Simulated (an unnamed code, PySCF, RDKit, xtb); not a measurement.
# CH4AlF: a search for the lowest isomer, part 2 of 2

Given the formula CH4AlF and nothing else, which arrangement of the atoms is the most stable in the gas at 298.15 K, and what are its properties?

xtb, the unnamed code and PySCF; isolated molecules. Earlier steps stand in the parts before.

## 12. Density, orbitals and dipole (PBE0/def2-TZVPD)

Contents of input.yaml:

```yaml
crystal:
  periodic: [false, false, false]
  atoms:
    - symbol: C
      position_ang: [-1.957807, 0.507733, 0.349637]
    - symbol: Al
      position_ang: [-0.040251, 0.614724, 0.595277]
    - symbol: F
      position_ang: [0.576789, 2.009837, 1.238361]
    - symbol: H
      position_ang: [-2.483072, 0.642334, 1.300833]
    - symbol: H
      position_ang: [-2.313388, 1.305593, -0.310537]
    - symbol: H
      position_ang: [-2.278199, -0.445886, -0.076738]
    - symbol: H
      position_ang: [1.019642, -0.501590, 0.244168]
basis:
  gaussian:
    orbitals: def2-TZVPD
magnetization:
  spin_polarized: false
hamiltonian:
  xc: {name: PBE0}
output: {forces: true, orbitals: {seedname: orbitals}}
```

The run is started by

```sh
$ dft run input.yaml --threads 2 --pin off --max-ram 4350MiB --events-out events.jsonl --progress --plain --runs-dir runs
```

The program printed, shortened:

```text
Warning: RAYON_NUM_THREADS=2 ignored (pool sized by the plan → 2); use --threads N
Functional definition: PBE0
  name "PBE0"
[...]
869 factors; their error is unknown
[...]
mean field -10412.85553055 eV, -382.6653826607 hartree, gradient 6.3e-5 eV, S^2 0.000000; 0 other end points of the search recorded, 0 dependent functions left out
[...]
reference -10412.85557051 eV, -382.6653841294 hartree; 16, 16 occupied and 140, 140 virtual orbitals, 869 factors
Total energy: -10412.85557051 eV, -382.6653841294 hartree
Atom 0 at    -1.957807     0.507733     0.349637 Å, force    -0.075413     0.015552    -0.002209 eV/Å
Atom 1 at    -0.040251     0.614724     0.595277 Å, force     0.005978     0.007644     0.004955 eV/Å
Atom 2 at     0.576789     2.009837     1.238361 Å, force     0.002793    -0.004473    -0.001874 eV/Å
Atom 3 at    -2.483072     0.642334     1.300833 Å, force     0.015650    -0.005210     0.009910 eV/Å
Atom 4 at    -2.313388     1.305593    -0.310537 Å, force     0.017194     0.001867    -0.007628 eV/Å
Atom 5 at    -2.278199    -0.445886    -0.076738 Å, force     0.024718    -0.008589    -0.000946 eV/Å
Atom 6 at     1.019642    -0.501590     0.244168 Å, force     0.009080    -0.006792    -0.002207 eV/Å
Dipole moment:    -0.272718    -0.245702    -0.130655 e Å
```

It took 1.9 s on 2 threads of Arm Neoverse V2, shared host.

## 13. Frequencies after a tight-binding relaxation (GFN2-xTB)

Contents of start.xyz:

```xyz
7
c289a
C     -1.957807     0.507733     0.349637
Al    -0.040251     0.614724     0.595277
F      0.576789     2.009837     1.238361
H     -2.483072     0.642334     1.300833
H     -2.313388     1.305593    -0.310537
H     -2.278199    -0.445886    -0.076738
H      1.019642    -0.501590     0.244168
```

The run is started by

```sh
$ xtb start.xyz --gfn 2 --ohess tight
```

The program printed, shortened:

```text
* xtb version 6.7.1
[...]
          :  # basis functions                  22          :
[...]
          :  # electrons                        18          :
[...]
          :  Hamiltonian                  GFN2-xTB          :
[...]
          :  net charge                          0          :
          :  unpaired electrons                  0          :
[...]
   *** convergence criteria satisfied after 13 iterations ***
[...]
   *** GEOMETRY OPTIMIZATION CONVERGED AFTER 9 ITERATIONS ***
[...]
   *** convergence criteria satisfied after 3 iterations ***
[...]
         ::                     SUMMARY                     ::
         :::::::::::::::::::::::::::::::::::::::::::::::::::::
         :: total energy             -10.057990630540 Eh    ::
         :: gradient norm              0.000034407171 Eh/a0 ::
         :: HOMO-LUMO gap              4.579882755368 eV    ::
         ::.................................................::
         :: SCC energy               -10.137935378186 Eh    ::
         :: -> isotropic ES            0.040148972319 Eh    ::
         :: -> anisotropic ES          0.003237180393 Eh    ::
         :: -> anisotropic XC         -0.003827612869 Eh    ::
         :: -> dispersion             -0.002135277222 Eh    ::
         :: repulsion energy           0.079944747646 Eh    ::
         :: add. restraining           0.000000000000 Eh    ::
         :: total charge              -0.000000000000 e     ::
         :::::::::::::::::::::::::::::::::::::::::::::::::::::
[...]
         9        2.0000           -0.3953750             -10.7587 (HOMO)
        10                         -0.2270675              -6.1788 (LUMO)
[...]
     #   Z          covCN         q      C6AA      α(0)
     1   6          3.610    -0.221    25.533     7.298
     2  13          2.395     0.398    99.406    20.823
     3   9          0.672    -0.255    11.838     4.062
     4   1          0.924     0.071     2.077     2.254
     5   1          0.924     0.071     2.078     2.254
     6   1          0.924     0.062     2.181     2.309
     7   1          0.885    -0.125     6.527     3.999
[...]
          | TOTAL ENERGY              -10.057990630540 Eh   |
          | TOTAL ENTHALPY            -10.009139019105 Eh   |
          | TOTAL FREE ENERGY         -10.043319463981 Eh   |
          | GRADIENT NORM               0.000034426273 Eh/α |
[...]
```

## 14. Electronic excitations (TD-B3LYP/def2-SVPD)

An in-house driver calls PySCF's response routines at TD-B3LYP/def2-SVPD; it has no typed input.

The program printed:

```text
coarse grid: 6280 points
cycle   1  E = -382.5645320379  dE = -7.102e-02  |g| = 6.757e-01  |ddm| = 2.730e+00
cycle   2  E = -382.3958861647  dE =  1.686e-01  |g| = 1.202e+00  |ddm| = 1.377e+00
cycle   3  E = -382.6549599369  dE = -2.591e-01  |g| = 1.188e-01  |ddm| = 8.221e-01
cycle   4  E = -382.6579955188  dE = -3.036e-03  |g| = 3.475e-02  |ddm| = 1.403e-01
cycle   5  E = -382.6582993182  dE = -3.038e-04  |g| = 4.361e-03  |ddm| = 3.846e-02
cycle   6  E = -382.6583059583  dE = -6.640e-06  |g| = 6.050e-04  |ddm| = 7.380e-03
final grid: 56192 points
cycle   7  E = -382.7108900229  dE = -1.442e-05  |g| = 4.935e-03  |ddm| = 2.816e-02
cycle   8  E = -382.7108831474  dE =  6.875e-06  |g| = 7.775e-03  |ddm| = 9.824e-03
cycle   9  E = -382.7108950867  dE = -1.194e-05  |g| = 5.454e-04  |ddm| = 5.797e-03
cycle  10  E = -382.7108951438  dE = -5.710e-08  |g| = 1.292e-04  |ddm| = 5.464e-04
cycle  11  E = -382.7108951477  dE = -3.944e-09  |g| = 1.810e-05  |ddm| = 1.363e-04
cycle  12  E = -382.7108951478  dE = -1.068e-10  |g| = 3.518e-06  |ddm| = 3.077e-05
converged SCF energy = -382.7108951478

Static polarisability (au): isotropic 39.060, principal 34.365 37.182 45.633

Singlet excitations
state   eV       nm        f      main configurations
  1   5.7947    214.0   0.00180   H->L 1.00
  2   7.0556    175.7   0.10589   H->L+1 0.97
  3   7.7446    160.1   0.05353   H->L+2 0.98
  4   7.9401    156.1   0.09055   H-1->L 0.97
  5   8.4134    147.4   0.25277   H->L+3 0.92
  6   8.5678    144.7   0.00019   H-2->L 0.93
  7   8.7943    141.0   0.05743   H-1->L+1 0.65, H-3->L 0.25
  8   8.9450    138.6   0.07399   H-3->L 0.66, H-1->L+1 0.28

Triplet excitations (Tamm-Dancoff, eV): 5.4139 6.3247 7.0382
```

The roots found:

| excited state | energy (eV) | strength |
| --- | --- | --- |
| 1 | 5.795 | 0.0018 |
| 2 | 7.056 | 0.1059 |
| 3 | 7.745 | 0.0535 |
| 4 | 7.940 | 0.0906 |
| 5 | 8.413 | 0.2528 |
| 6 | 8.568 | 0.0002 |
| 7 | 8.794 | 0.0574 |
| 8 | 8.945 | 0.0740 |

## 15. NMR shieldings (GIAO PBE0/pcSseg-1)

An in-house driver calls PySCF's response routines at GIAO PBE0/pcSseg-1; it has no typed input.

The program printed:

```text
coarse grid: 6280 points
cycle   1  E = -382.4655663590  dE = -6.929e-02  |g| = 6.752e-01  |ddm| = 2.202e+00
cycle   2  E = -382.3591711492  dE =  1.064e-01  |g| = 1.074e+00  |ddm| = 1.084e+00
cycle   3  E = -382.5486776609  dE = -1.895e-01  |g| = 8.917e-02  |ddm| = 6.890e-01
cycle   4  E = -382.5502672959  dE = -1.590e-03  |g| = 2.911e-02  |ddm| = 7.970e-02
cycle   5  E = -382.5504688158  dE = -2.015e-04  |g| = 3.170e-03  |ddm| = 2.399e-02
cycle   6  E = -382.5504714636  dE = -2.648e-06  |g| = 5.156e-04  |ddm| = 3.849e-03
final grid: 56192 points
cycle   7  E = -382.5731962792  dE = -1.752e-05  |g| = 5.203e-03  |ddm| = 1.049e-02
cycle   8  E = -382.5731923254  dE =  3.954e-06  |g| = 6.684e-03  |ddm| = 8.360e-03
cycle   9  E = -382.5732028854  dE = -1.056e-05  |g| = 5.056e-04  |ddm| = 4.676e-03
cycle  10  E = -382.5732029174  dE = -3.199e-08  |g| = 1.787e-04  |ddm| = 3.655e-04
cycle  11  E = -382.5732029223  dE = -4.887e-09  |g| = 2.206e-05  |ddm| = 1.060e-04
cycle  12  E = -382.5732029223  dE = -6.719e-11  |g| = 2.447e-06  |ddm| = 1.833e-05
converged SCF energy = -382.5732029223

GIAO shielding tensors (ppm)
atom      isotropic    diamagn.    paramagn.     s11        s22        s33       span
  0 C      195.852     252.706     -56.854    192.875    194.218    200.462      7.587
  1 Al     361.144     794.298    -433.154    258.694    337.118    487.620    228.926
  2 F      301.057     469.466    -168.409    174.787    361.903    366.479    191.692
  3 H       31.729      28.774       2.955     27.502     28.690     38.995     11.493
  4 H       31.730      29.393       2.337     27.506     28.690     38.994     11.488
  5 H       31.878      30.506       1.371     28.090     28.361     39.183     11.093
  6 H       26.553      28.641      -2.087     23.140     24.117     32.402      9.262
```

Isotropic shieldings, averaged over atoms that the bond graph makes equivalent (absolute, not shifts):

| atoms | shielding (ppm) |
| --- | --- |
| C1 | 195.9 |
| Al2 | 361.1 |
| F3 | 301.1 |
| H4, H5, H6 | 31.78 |
| H7 | 26.55 |

## 16. The cation at the same geometry (PBE0/def2-TZVPD)

input.yaml: that of step 12 with these lines changed.

```diff
@@ -20,6 +20,7 @@
     orbitals: def2-TZVPD
+total_charge: 1
 magnetization:
-  spin_polarized: false
+  spin_polarized: true
+  initial_magnetization: 1
 hamiltonian:
-  xc: {name: PBE0}
-output: {forces: true, orbitals: {seedname: orbitals}}
+  xc: pbe0
```

The run is started by

```sh
$ dft run input.yaml --threads 2 --pin off --max-ram 4350MiB --events-out events.jsonl --progress --plain --runs-dir runs
```

The program printed:

```text
Warning: RAYON_NUM_THREADS=2 ignored (pool sized by the plan → 2); use --threads N
[... 2 set-up lines as earlier in the session ...]
  parameter a = 0.25
  parameter kappa = 0.804
  parameter beta = 0.06672455060314922
  exchange = (1 - a)*pbe_x(kappa = kappa, mu = beta*pi^2/3) + a*exact_x
  correlation = pbe_c(beta = beta)
869 factors; their error is unknown
mean field evaluation 1: about -10382.5540 eV, gradient 7.2e1 eV
mean field evaluation 2: about -10283.4849 eV, gradient 1.6e2 eV
mean field evaluation 4: about -10399.9959 eV, gradient 2.0e1 eV
mean field evaluation 8: about -10402.1821 eV, gradient 2.3e-1 eV
mean field evaluation 16: about -10402.1947 eV, gradient 1.6e-3 eV
mean field -10402.19467688 eV, -382.2736035147 hartree, gradient 6.4e-5 eV, S^2 0.765464; 0 other end points of the search recorded, 0 dependent functions left out
reference -10402.19471077 eV, -382.2736047599 hartree; 16, 15 occupied and 140, 141 virtual orbitals, 869 factors
Total energy: -10402.19471077 eV, -382.2736047599 hartree
```

It took 2.6 s on 2 threads of Arm Neoverse V2, shared host.

Difference from the parent: 10.66 eV.

## 17. The anion at the same geometry (PBE0/def2-TZVPD)

input.yaml: that of step 16 with these lines changed.

```diff
@@ -1 +1,4 @@
+basis:
+  gaussian:
+    orbitals: def2-TZVPD
 crystal:
@@ -17,6 +20,3 @@
       position_ang: [1.019642, -0.501590, 0.244168]
-basis:
-  gaussian:
-    orbitals: def2-TZVPD
-total_charge: 1
+total_charge: -1
 magnetization:
@@ -26 +26,3 @@
   xc: pbe0
+scf:
+  lower_state_search: off
```

The run is started by

```sh
$ dft run input.yaml --threads 2 --pin off --max-ram 4350MiB --events-out events.jsonl --progress --plain --runs-dir runs
```

The program printed, shortened:

```text
Warning: RAYON_NUM_THREADS=2 ignored (pool sized by the plan → 2); use --threads N
[... 2 set-up lines as earlier in the session ...]
[...]
869 factors; their error is unknown
[...]
mean field -10412.28379783 eV, -382.6443718710 hartree, gradient 2.7e-6 eV, S^2 0.755430; 0 other end points of the search recorded, 0 dependent functions left out
reference -10412.28384350 eV, -382.6443735491 hartree; 17, 16 occupied and 139, 140 virtual orbitals, 869 factors
Total energy: -10412.28384350 eV, -382.6443735491 hartree
Checks for a lower state left out: stability, starts, cluster_reference, orbital_swaps, neighbouring_geometries, increment
```

Run time: 3.9 s. Hardware: 2 threads of Arm Neoverse V2, shared host.

Parent less the species with the added electron: -0.57 eV. The extra electron isn't bound at this geometry, so the number measures the basis, not the molecule.

## 18. The triplet at the same geometry (PBE0/def2-TZVPD)

Contents of input.yaml:

```yaml
crystal:
  periodic: [false, false, false]
  atoms:
    - {symbol: C, position_ang: [-1.957807, 0.507733, 0.349637]}
    - {symbol: Al, position_ang: [-0.040251, 0.614724, 0.595277]}
    - {symbol: F, position_ang: [0.576789, 2.009837, 1.238361]}
    - {symbol: H, position_ang: [-2.483072, 0.642334, 1.300833]}
    - {symbol: H, position_ang: [-2.313388, 1.305593, -0.310537]}
    - {symbol: H, position_ang: [-2.278199, -0.445886, -0.076738]}
    - {symbol: H, position_ang: [1.019642, -0.501590, 0.244168]}
basis:
  gaussian: {orbitals: def2-TZVPD}
hamiltonian: {xc: pbe0}
magnetization: {spin_polarized: true, initial_magnetization: 2}
```

The run is started by

```sh
$ dft run input.yaml --threads 2 --pin off --max-ram 4350MiB --events-out events.jsonl --progress --plain --runs-dir runs
```

The program printed, shortened:

```text
Warning: RAYON_NUM_THREADS=2 ignored (pool sized by the plan → 2); use --threads N
[... 7 set-up lines as earlier in the session ...]
869 factors; their error is unknown
mean field evaluation 1: about -10397.2079 eV, gradient 4.5e1 eV
mean field evaluation 2: about -10379.3255 eV, gradient 7.5e1 eV
mean field evaluation 4: about -10407.1677 eV, gradient 7.5e0 eV
mean field evaluation 8: about -10407.3880 eV, gradient 2.5e-1 eV
mean field evaluation 16: about -10407.4010 eV, gradient 1.7e-3 eV
mean field -10407.40098589 eV, -382.4649318416 hartree, gradient 5.6e-5 eV, S^2 2.006722; 2 other end points of the search recorded, 0 dependent functions left out
reference -10407.40102761 eV, -382.4649333749 hartree; 17, 15 occupied and 139, 141 virtual orbitals, 869 factors
Total energy: -10407.40102761 eV, -382.4649333749 hartree
```

Run time: 3.6 s. Hardware: 2 threads of Arm Neoverse V2, shared host.

It lies 5.45 eV above the singlet.

## 19. Stability of the closed-shell solution (PBE0/def2-SVP)

start.xyz: that of step 13 with these lines changed.

```diff
@@ -1,3 +1,3 @@
 7
-c289a
+
 C     -1.957807     0.507733     0.349637
```

Contents of calc.py:

```python
# [CH3][AlH][F]
from pyscf import gto, dft

system = gto.Mole()
system.atom = 'start.xyz'
system.spin = 0
system.max_memory = 3100
system.verbose = 3
system.basis = 'def2-svp'
system.build()

mf = dft.RKS(system, xc='pbe0')
mf = mf.density_fit(auxbasis='def2-universal-jkfit')
mf.grids.level = 3
mf.max_cycle = 100
mf.kernel()
if not mf.converged:
    mf = mf.newton().run(mf.mo_coeff, mf.mo_occ)

e_final = mf.e_tot
print(f'total energy: {e_final:.8f} hartree')
mo_i, mo_e, stable_i, stable_e = mf.stability(internal=True, external=True, return_status=True)
print('stable: internal', stable_i, 'external', stable_e)
```

The run is started by

```sh
$ OMP_NUM_THREADS=2 python calc.py
```

The program printed:

```text
converged SCF energy = -382.406459630258
total energy: -382.40645963 hartree
<class 'pyscf.df.df_jk.DFRKS'> wavefunction is stable in the internal stability analysis
<class 'pyscf.df.df_jk.DFRKS'> wavefunction is stable in the real -> complex stability analysis
<class 'pyscf.df.df_jk.DFRKS'> wavefunction is stable in the RHF/RKS -> UHF/UKS stability analysis
stable: internal True external True
```

## 20. Outcome

The summary covers parts 1 to 2.

| quantity | value |
| --- | --- |
| lowest structure found | [CH3][AlH][F], singlet, Cs |
| next finalist | [CH2]1[F][AlH2]1 ‡, singlet, 74.0 kcal/mol higher in G |
| share at equilibrium, among the finalists | 100.0 % |
| funnel | 8 starts, 4 minima at GFN2-xTB, 5 screening runs, 3 relaxed, 3 ranked |
| harmonic wavenumbers, lowest and highest (r2SCAN-D4/def2-TZVP) | 9 and 3115 cm⁻¹ |
| rotational constants, same geometry | 0.8238, 0.1973, 0.164 cm⁻¹ |
| dipole moment (PBE0/def2-TZVPD) | 1.87 D |
| HOMO energy (PBE0/def2-TZVPD) | -8.34 eV |
| LUMO energy (PBE0/def2-TZVPD) | -0.91 eV |
| HOMO–LUMO gap (PBE0/def2-TZVPD) | 7.43 eV |
| lowest excitation (TD-B3LYP/def2-SVPD) | 5.79 eV (f = 0.002) |
| strongest of the states computed, same level | 8.41 eV (f = 0.253) |
| lowest triplet excitation, same level, Tamm-Dancoff | 5.41 eV |
| vertical ionisation energy | 10.66 eV |
| vertical electron affinity | -0.57 eV (unbound: the value depends on the basis) |
| vertical triplet less singlet | +5.45 eV |

In words: `[CH3][AlH][F]` comes out lowest. Among the finalists first place is clear (74.0 kcal/mol); structures outside the list aren't covered. r2SCAN-D4/def2-SVP, r2SCAN-D4/def2-TZVP, HF/def2-TZVPP and MP2/def2-TZVPP already put its bonding pattern lowest among the structures in one piece. Lowest found is not proven lowest: the search is finite, and each finalist counts with one conformer. Patterns outside the rules of the enumeration were met only by chance. The lowest isomer need not be the one that is made and kept in a bottle, which depends on barriers.

‡ marks the bonded skeleton alone, with all bonds drawn single: no Lewis structure was assigned that passes a check against the bond lengths.
